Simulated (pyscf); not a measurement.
PySCF, gas phase, ωB97X-D3(BJ)/def2-SVP geometries. MP2 and CC: frozen core, UHF for open shells. ΔMP2 is the change of the MP2 total energy from the triple- to the quadruple-zeta basis.

### Question
For the elementary gas-phase step methane (CH₄) + :HC–O–SiH₃ [singlet] → H₃C–CH₂–O–SiH₃ (singlet surface; C–H broken, C–C, C–H formed), what barrier and reaction energy does CCSD(T)/def2-TZVPP + ΔMP2(QZVPP) give, measured from the separated reactants, with the carbene in its cis conformer (H and Si on the same side of the C–O bond)?

### Answer
ΔE‡ = 48.1 kJ/mol, ΔE = -322.9 kJ/mol. Zero-point energy shifts the barrier by +6.2 kJ/mol. It is an insertion, with an imaginary mode of 1082i cm⁻¹. On the reactant side the descent ends in a complex (not fully relaxed), 26.4 kJ/mol under the separated species and 80.6 kJ/mol under the saddle at ωB97X-D3(BJ)/def2-TZVP. That is far more than methane binds by weak attraction, so the carbene has most likely taken a lower conformer there than the separated cis one; measured from such a conformer, the barrier would be higher. :HC–O–SiH₃ [singlet] lies 188.4 kJ/mol over its isomer H₃C–O–SiH: [singlet] (electronic energy, ωB97M-D3(BJ)/def2-TZVP). H₃C–CH₂–O–SiH₃ lies 75.7 kJ/mol over its isomer H₃C–CH₂–SiH₂–OH (electronic energy, ωB97M-D3(BJ)/def2-TZVP). One saddle was located; it need not be the lowest between these sides. The CCSD(T) − MP2 part came from the unnamed code, without density fitting, on the same reference.
